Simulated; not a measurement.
1T (CdI2-type) HfSe₂ was calculated with BLYP (PAW).

Run with plane-wave cutoff 520 eV, 12×12×6 k mesh (along the axes of the cell as run), Fermi–Dirac smearing 0.01 eV, scalar-relativistic PAW data made under PBE.

Properties against volume:

Shape and atoms are relaxed at each volume.

```csv
V (Å³/atom),P (GPa),smallest gap on the k mesh (eV),c (Å),a (Å)
43.842,0.03,0.874,10.183,3.862
44.755,0.02,0.876,10.392,3.863
45.669,0.01,0.879,10.599,3.864
46.582,0.00,0.880,10.809,3.864
47.495,0.00,0.879,11.022,3.864
```

Note: the cell comes from a level without a dispersion term, which matters for the spacing of layers, chains or molecules; the cell has widely spaced layers and the level no dispersion term, so their spacing and the moduli can rest on weak binding.

Spin–orbit coupling is not included.
